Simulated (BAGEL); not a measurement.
**SiH4O2 (SMILES O[SiH2]O), step by step**

Wanted: a single-point energy (HF/def2-SV(P)), then a single-point energy (NEVPT2(2,2)/def2-SV(P)), then the energy (CASPT2(2,2)/def2-SV(P)) of SiH4O2. 

Program for the calculation: BAGEL 1.2.2.

### Step 1. Starting point

SiH4O2: 7 atoms, total charge 0, spin state singlet. SMILES: `O[SiH2]O`. The shape is that of a PBE0-D4/def2-TZVP optimisation. This is one conformer, not always the lowest.

Bond lengths: O1–Si2 1.642 Å, Si2–O3 1.642 Å, O1–H4 0.958 Å, Si2–H5 1.481 Å, Si2–H6 1.481 Å, O3–H7 0.958 Å. Angles: O1–Si2–O3 113.5°, O1–Si2–H5 111.5°, O1–Si2–H6 103.9°, O3–Si2–H5 103.9°, O3–Si2–H6 111.5°, Si2–O1–H4 117.7°, Si2–O3–H7 117.7°, H5–Si2–H6 112.9°.

### Step 2. The energy at HF/def2-SV(P) (density fitting with svp-jkfit) (run 1)

Input file calc.json:

```json
{ "bagel" : [

{
  "title" : "molecule",
  "basis" : "def2-sv_p_.json",
  "df_basis" : "svp-jkfit",
  "angstrom" : "true",
  "geometry" : [
    { "atom" : "O", "xyz" : [      -1.385174,      -0.243838,      -0.354382 ] },
    { "atom" : "Si", "xyz" : [       0.051386,       0.422232,       0.079238 ] },
    { "atom" : "O", "xyz" : [       1.274030,      -0.668570,       0.183160 ] },
    { "atom" : "H", "xyz" : [      -1.456684,      -0.615558,      -1.234792 ] },
    { "atom" : "H", "xyz" : [       0.526646,       1.393062,      -0.933362 ] },
    { "atom" : "H", "xyz" : [      -0.229324,       1.048882,       1.391578 ] },
    { "atom" : "H", "xyz" : [       1.219010,      -1.336090,       0.868560 ] }
  ]
},

{
  "title" : "hf"
},

{
  "title" : "print",
  "file" : "orbitals.molden",
  "orbitals" : "true"
}

]}
```

The basis set def2-SV(P) is read from a file made from the Basis Set Exchange's data (not shown).

On the command line:

```sh
BAGEL_NUM_THREADS=1 BAGEL calc.json > calc.out
```

The log of the run:

```text
* using 1 threads per process

  ===============================================================
  ===============================================================

  *** Geometry ***

  { "atom" : "O", "xyz" : [     -2.617599,     -0.460787,     -0.669685 ] },
  { "atom" : "Si", "xyz" : [      0.097105,      0.797903,      0.149738 ] },
  { "atom" : "O", "xyz" : [      2.407568,     -1.263414,      0.346122 ] },
  { "atom" : "H", "xyz" : [     -2.752734,     -1.163236,     -2.333419 ] },
  { "atom" : "H", "xyz" : [      0.995217,      2.632506,     -1.763799 ] },
  { "atom" : "H", "xyz" : [     -0.433360,      1.982100,      2.629701 ] },
  { "atom" : "H", "xyz" : [      2.303595,     -2.524844,      1.641341 ] },

  Number of auxiliary basis functions:      354

  Since a DF basis is specified, we compute 2- and 3-index integrals:
    o Being stored without compression. Storage requirement is 0.008 GB

  Number of basis functions:       54
  Number of electrons      :       34

    * METHOD: MOLECULE                             0.09

  *** RHF ***

  === Nuclear Repulsion ===
   120.4730057910

      * DIIS with orbital gradients will be used.

  === RHF iteration (def2-sv_p_.json) ===
      0       -440.58857623          0.03234242           0.02
      1       -440.74448628          0.02044729           0.02
      2       -440.83417289          0.00154673           0.02
      3       -440.83502341          0.00018959           0.02
      4       -440.83503800          0.00004528           0.02
      5       -440.83503910          0.00000793           0.02
      6       -440.83503914          0.00000173           0.02
      7       -440.83503914          0.00000021           0.02
      8       -440.83503914          0.00000007           0.02
      9       -440.83503914          0.00000003           0.02
     10       -440.83503914          0.00000001           0.02
     11       -440.83503914          0.00000000           0.02
    * SCF iteration converged.

    * Permanent dipole moment:
           (    0.050246,     0.412191,     0.077314) a.u.

    * METHOD: HF                                   0.29

    * METHOD: PRINT                                0.00

  ===============================================================
```

Run time: 0.5 s. Hardware: 1 thread of Arm Neoverse V2, shared host; peak memory 0.15 GiB.

### Step 3. A single-point energy at NEVPT2(2,2)/def2-SV(P) (density fitting with svp-jkfit) (run 2)

Input file calc.json:

```json
{ "bagel" : [

{
  "title" : "molecule",
  "basis" : "def2-sv_p_.json",
  "df_basis" : "svp-jkfit",
  "angstrom" : true,
  "geometry" : [
    { "atom" : "O", "xyz" : [   -1.385174,   -0.243838,   -0.354382 ] },
    { "atom" : "Si", "xyz" : [    0.051386,    0.422232,    0.079238 ] },
    { "atom" : "O", "xyz" : [    1.274030,   -0.668570,    0.183160 ] },
    { "atom" : "H", "xyz" : [   -1.456684,   -0.615558,   -1.234792 ] },
    { "atom" : "H", "xyz" : [    0.526646,    1.393062,   -0.933362 ] },
    { "atom" : "H", "xyz" : [   -0.229324,    1.048882,    1.391578 ] },
    { "atom" : "H", "xyz" : [    1.219010,   -1.336090,    0.868560 ] }
  ]
},
{ "title" : "hf" },
{ "title" : "casscf", "nstate" : 1, "nact" : 2, "nclosed" : 16, "active" : [8, 19], "maxiter" : 200, "natocc" : true },
{ "title" : "nevpt2", "nstate" : 1, "nact" : 2, "nclosed" : 16, "active" : [8, 19], "maxiter" : 200, "natocc" : true, "ncore" : 7 },
{ "title" : "print", "file" : "orbitals.molden", "orbitals" : true }

]}
```

The basis set def2-SV(P) is read from a file made from the Basis Set Exchange's data (not shown).

On the command line:

```sh
BAGEL_NUM_THREADS=1 BAGEL calc.json > calc.out
```

The log of the run:

```text
* using 1 threads per process

  ===============================================================
  ===============================================================

  *** Geometry ***

  { "atom" : "O", "xyz" : [     -2.617599,     -0.460787,     -0.669685 ] },
  { "atom" : "Si", "xyz" : [      0.097105,      0.797903,      0.149738 ] },
  { "atom" : "O", "xyz" : [      2.407568,     -1.263414,      0.346122 ] },
  { "atom" : "H", "xyz" : [     -2.752734,     -1.163236,     -2.333419 ] },
  { "atom" : "H", "xyz" : [      0.995217,      2.632506,     -1.763799 ] },
  { "atom" : "H", "xyz" : [     -0.433360,      1.982100,      2.629701 ] },
  { "atom" : "H", "xyz" : [      2.303595,     -2.524844,      1.641341 ] },

  Number of auxiliary basis functions:      354

[... 21 lines left out ...]
    * SCF iteration converged.
[... 1 line left out ...]
    * Permanent dipole moment:
[... 27 lines left out ...]
    * Second-order optimization converged. *
[... 1 line left out ...]
     guess   0:   closed 1.                   open ..

  === FCI iteration ===

      0  0      -440.83502234     5.32e-02      0.00
      1  0      -440.83957187     3.22e-09      0.00
      2  0 *    -440.83957187     1.12e-15      0.00

     * ci vector, state   0, <S^2> = 0.0000
       2.     0.9990871365

    * METHOD: CASSCF                               1.02

    * freezing 7 orbitals

  === DF-NEVPT2 calculation ===

    * 3-index integral transformation done
    * assembly done

      NEVPT2 correlation energy:   -0.4440056386      0.04

          (+0)     -0.3203384727
          (+0)'    -0.0393046937
          (+1)     -0.0238744104
          (+1)'    -0.0000000000
          (+2)     -0.0026111735
          (-1)     -0.0528643644
          (-1)'     0.0000000000
          (-2)     -0.0050125240

      NEVPT2 total energy:       -441.2835775051

    * METHOD: NEVPT2                               0.08

    * METHOD: PRINT                                0.00

  ===============================================================
```

Wall time 1.6 s (1 thread of Arm Neoverse V2, shared host); peak memory 0.15 GiB.

### Step 4. The energy at CASPT2(2,2)/def2-SV(P) (density fitting with svp-jkfit) (run 3)

Input file calc.json:

```json
{ "bagel" : [

{
  "title" : "molecule",
  "basis" : "def2-sv_p_.json",
  "df_basis" : "svp-jkfit",
  "angstrom" : "true",
  "geometry" : [
    { "atom" : "O", "xyz" : [   -1.385174,   -0.243838,   -0.354382 ] },
    { "atom" : "Si", "xyz" : [    0.051386,    0.422232,    0.079238 ] },
    { "atom" : "O", "xyz" : [    1.274030,   -0.668570,    0.183160 ] },
    { "atom" : "H", "xyz" : [   -1.456684,   -0.615558,   -1.234792 ] },
    { "atom" : "H", "xyz" : [    0.526646,    1.393062,   -0.933362 ] },
    { "atom" : "H", "xyz" : [   -0.229324,    1.048882,    1.391578 ] },
    { "atom" : "H", "xyz" : [    1.219010,   -1.336090,    0.868560 ] }
  ]
},
{ "title" : "hf" },
{ "title" : "casscf", "nstate" : 1, "nact" : 2, "nclosed" : 16, "nspin" : 0, "active" : [8, 19], "maxiter" : 200, "natocc" : "true" },
{ "title" : "print", "file" : "orbitals.molden", "orbitals" : "true" },
{ "title" : "smith", "method" : "caspt2", "ms" : "true", "xms" : "true", "sssr" : "true", "shift" : 0.2, "shift_imag" : "true", "ncore" : 7 }

]}
```

The basis set def2-SV(P) is read from a file made from the Basis Set Exchange's data (not shown).

On the command line:

```sh
BAGEL_NUM_THREADS=1 BAGEL calc.json > calc.out
```

The log of the run:

```text
* using 1 threads per process

  ===============================================================
  ===============================================================

  *** Geometry ***

  { "atom" : "O", "xyz" : [     -2.617599,     -0.460787,     -0.669685 ] },
  { "atom" : "Si", "xyz" : [      0.097105,      0.797903,      0.149738 ] },
  { "atom" : "O", "xyz" : [      2.407568,     -1.263414,      0.346122 ] },
  { "atom" : "H", "xyz" : [     -2.752734,     -1.163236,     -2.333419 ] },
  { "atom" : "H", "xyz" : [      0.995217,      2.632506,     -1.763799 ] },
  { "atom" : "H", "xyz" : [     -0.433360,      1.982100,      2.629701 ] },
  { "atom" : "H", "xyz" : [      2.303595,     -2.524844,      1.641341 ] },

  Number of auxiliary basis functions:      354

[... 21 lines left out ...]
    * SCF iteration converged.
[... 1 line left out ...]
    * Permanent dipole moment:
[... 27 lines left out ...]
    * Second-order optimization converged. *
[... 9 lines left out ...]
     * ci vector, state   0, <S^2> = 0.0000
[... 15 lines left out ...]
    * Zeroth order energy : state  0       -1.6476641997
[... 4 lines left out ...]
       #      aibj      arbs      arbi      airj      risj      airs      arst      rist         Etot      error   time
[... 10 lines left out ...]
      ------------------------------------------------------------------------------------------------------------------

    * CASPT2 energy : state  0     -441.2820357271
        w/o shift correction       -441.2804233447
        reference weight              0.8901015975

    * METHOD: SMITH                                0.19

  ===============================================================
```

Wall time 1.7 s (1 thread of Arm Neoverse V2, shared host); peak memory 0.15 GiB.

### Step 5. Results

```
                                   quantity          value
         run 1, HF/def2-SV(P): total energy  -440.83504 Eh
        run 1, HF/def2-SV(P): dipole moment         1.07 D
          run 1, HF/def2-SV(P): HOMO energy      -12.52 eV
          run 1, HF/def2-SV(P): LUMO energy        4.50 eV
        run 1, HF/def2-SV(P): HOMO–LUMO gap       17.02 eV
run 2, NEVPT2(2,2)/def2-SV(P): total energy  -441.28358 Eh
run 3, CASPT2(2,2)/def2-SV(P): total energy  -441.28204 Eh
```
